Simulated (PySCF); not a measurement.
# H2O3 (trioxidane): levels of theory compared

Wanted: a comparison of 6 runs (B3LYP/cc-pVTZ, BLYP/cc-pVTZ, CAM-B3LYP/cc-pVTZ, M06-L/cc-pVTZ, SVWN5/cc-pVTZ, r2SCAN/cc-pVTZ) of H2O3 (trioxidane). Input form: a Python script.

The results are computed with PySCF 2.14.0.

2 further runs of the same task are left out: 2 set aside as unsound or not needed.

### 1 Starting point

The species is H2O3 (5 atoms), meant as a singlet with charge 0. As SMILES, `OOO`. The O3–H5 distance was set to 1.743 Å, away from the relaxed value. At this shape a bond of the SMILES string is far longer than usual.

Bond lengths: O1–O2 1.403 Å, O2–O3 1.403 Å, O1–H4 0.968 Å. Angles: O1–O2–O3 108.0°, O2–O1–H4 102.8°.

### 2 A single-point energy at B3LYP/cc-pVTZ (run 1)

run.py

```python
from pyscf import gto, dft

mol = gto.M(
    atom=[
    ('O', (-1.021274, -1.379236, 0.222740)),
    ('O', (-0.186604, -0.722846, 1.139110)),
    ('O', (1.120136, -0.746116, 0.629950)),
    ('H', (-1.363364, -0.651066, -0.316320)),
    ('H', (1.239280, 0.782200, -0.199990)),
],
    verbose=4,
    basis='cc-pvtz',
    spin=0,
    max_memory=1860,
)

myscf = dft.RKS(mol, xc='b3lyp')
myscf.conv_tol = 1e-10
myscf.grids.level = 5
myscf.kernel()
if not myscf.converged:
    myscf = myscf.newton().run(myscf.mo_coeff, myscf.mo_occ)

e_final = myscf.e_tot
print('Final energy', e_final)
```

Command:

```
$ OMP_NUM_THREADS=1 python run.py
```

Output:

```text
PySCF version 2.14.0

[... 77 lines left out ...]
converged SCF energy = -226.658764298391
Final energy -226.65876429839102
```

Run time: 29 s. Hardware: 1 thread of Arm Neoverse N1, shared host; peak memory 0.62 GiB.

### 3 The energy at BLYP/cc-pVTZ (run 2)

calc.py

```python
from pyscf import gto, dft

system = gto.Mole()
system.atom = '''
O   -1.021274  -1.379236   0.222740
O   -0.186604  -0.722846   1.139110
O    1.120136  -0.746116   0.629950
H   -1.363364  -0.651066  -0.316320
H    1.239280   0.782200  -0.199990
'''
system.verbose = 3
system.max_memory = 1860
system.basis = 'cc-pvtz'
system.build()

calc0 = dft.RKS(system, xc='blyp')
calc0.conv_tol = 1e-10
calc0.grids.level = 5
calc0.kernel()
if not calc0.converged:
    calc0 = calc0.newton().run(calc0.mo_coeff, calc0.mo_occ)

e_tot = calc0.e_tot
print('E(%s) = %.9f' % ('BLYP', e_tot))
```

Command:

```
$ OMP_NUM_THREADS=1 python calc.py
```

Output:

```text
converged SCF energy = -226.660639737807
E(BLYP) = -226.660639738
```

Wall time 29 s (1 thread of Arm Neoverse N1, shared host); peak memory 0.62 GiB.

Runs 3 to 4 aren't shown in full; the table further down has their settings and results.

### 4 A single-point energy at SVWN5/cc-pVTZ (run 5)

job.py

```python
from pyscf import gto, dft

mol = gto.Mole()
mol.atom = '''
O   -1.021274  -1.379236   0.222740
O   -0.186604  -0.722846   1.139110
O    1.120136  -0.746116   0.629950
H   -1.363364  -0.651066  -0.316320
H    1.239280   0.782200  -0.199990
'''
mol.max_memory = 1860
mol.basis = 'cc-pvtz'
mol.verbose = 4
mol.build()

mf = dft.RKS(mol, xc='svwn')
mf.grids.level = 5
mf.conv_tol = 1e-10
mf.kernel()
if not mf.converged:
    mf = mf.newton().run(mf.mo_coeff, mf.mo_occ)

e_final = mf.e_tot
print(f'total energy: {e_final:.8f} hartree')
```

Command:

```
$ OMP_NUM_THREADS=1 python job.py
```

Output:

```text
PySCF version 2.14.0

[... 81 lines left out ...]
converged SCF energy = -225.080277765633
total energy: -225.08027777 hartree
```

Run time: 20 s. Hardware: 1 thread of Arm Neoverse N1, shared host; peak memory 0.43 GiB.

### 5 The energy at r2SCAN/cc-pVTZ (run 6)

calc.py

```python
from pyscf import gto, dft

molecule = gto.M(
    atom=[
    ('O', (-1.021274, -1.379236, 0.222740)),
    ('O', (-0.186604, -0.722846, 1.139110)),
    ('O', (1.120136, -0.746116, 0.629950)),
    ('H', (-1.363364, -0.651066, -0.316320)),
    ('H', (1.239280, 0.782200, -0.199990)),
],
    charge=0,
    max_memory=1860,
    basis='cc-pvtz',
    verbose=4,
)

calc0 = dft.RKS(molecule)
calc0.xc = 'r2scan'
calc0.grids.level = 5
calc0.conv_tol = 1e-10
calc0.kernel()
if not calc0.converged:
    calc0 = calc0.newton().run(calc0.mo_coeff, calc0.mo_occ)

e_final = calc0.e_tot
print('E(%s) = %.9f' % ('R2SCAN', e_final))
```

Command:

```
$ OMP_NUM_THREADS=1 python calc.py
```

Output:

```text
PySCF version 2.14.0

[... 80 lines left out ...]
converged SCF energy = -226.555878440472
E(R2SCAN) = -226.555878440
```

It took 60 s on 1 thread of Arm Neoverse N1, shared host; peak memory 0.67 GiB.

### 6 All runs side by side

| run | level | energy (Eh) | dipole moment (D) | HOMO energy (eV) | LUMO energy (eV) | wall time |
| --- | --- | --- | --- | --- | --- | --- |
| 1 | B3LYP/cc-pVTZ | -226.658764 | 2.76 | -8.09 | -4.06 | 29 s |
| 2 | BLYP/cc-pVTZ | -226.660640 | 2.46 | -6.81 | -4.52 | 29 s |
| 3 | CAM-B3LYP/cc-pVTZ | -226.576937 | 2.99 | -9.65 | -2.70 | 50 s |
| 4 | M06-L/cc-pVTZ | -226.616007 | 2.57 | -7.10 | -4.48 | 60 s |
| 5 | SVWN5/cc-pVTZ | -225.080278 | 2.76 | -6.93 | -4.64 | 20 s |
| 6 | r2SCAN/cc-pVTZ | -226.555878 | 2.65 | -7.16 | -4.54 | 60 s |

### 7 Results

```
            quantity          value
 run 6: total energy  -226.55588 Eh
run 6: dipole moment         2.65 D
  run 6: HOMO energy       -7.16 eV
  run 6: LUMO energy       -4.54 eV
run 6: HOMO–LUMO gap        2.62 eV
```

**Reading.** The dipole moment (its size) runs from 2.46 D (BLYP/cc-pVTZ) to 2.99 D (CAM-B3LYP/cc-pVTZ). The HOMO–LUMO gap runs from 2.30 eV (BLYP/cc-pVTZ) to 6.95 eV (CAM-B3LYP/cc-pVTZ). Totals of different functionals can't be ranked against each other. In runs 1, 2, 3, 4, 5, 6 a closed-shell determinant meets a far-stretched bond, which it describes badly. All runs together took 4.1 min, the longest 60 s.
